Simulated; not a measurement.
System: chalcopyrite AgAlSe₂. Method: PBE (PAW).

Numerical settings: plane-wave cutoff 520 eV, 8×8×8 k mesh, Fermi–Dirac smearing 0.01 eV, no spin polarisation, scalar-relativistic PAW data made under PBE.

Shape and atoms are relaxed at each volume.

Pressure at four volumes; x = ln(V/25.265 Å³). One pressure is withheld.

```
V (Å³/atom)        x  P (GPa)
-----------  -------  -------
24.255       -0.0408        ?
24.760       -0.0202     1.12
25.265        0.0000    -0.01
26.276        0.0392    -1.88
```

Question: Pass a parabola P(x) through the three rows shown, estimate the bulk modulus and its pressure derivative near zero pressure, and predict the withheld pressure.

Answer: Slopes between the rows: (-0.01 − (1.12))/(0.0000 − (-0.0202)) = -55.94 and (-1.88 − (-0.01))/(0.0392 − (0.0000)) = -47.70 GPa. Their difference over the span 0.0594 is c = 8.24/0.0594 = 138.7 GPa, so P(x) = 1.12 + (-55.94)(x − (-0.0202)) + 138.7 (x − (-0.0202))(x − (0.0000)). At the middle row B = −dP/dx = −[-55.94 + 138.7 × 0.0202] = 53.1 GPa, and B′ = dB/dP = 2c/B = 5.2. At x = -0.0408 the parabola gives 2.39 GPa; the run gives 2.37 GPa. The Birch–Murnaghan fit to the energies at all volumes has B0 = 52.7 GPa and B′ = 4.8.

Note: the volume lies 6 % above that of the published cell; the bulk modulus comes from volumes at which shape and atoms were relaxed.
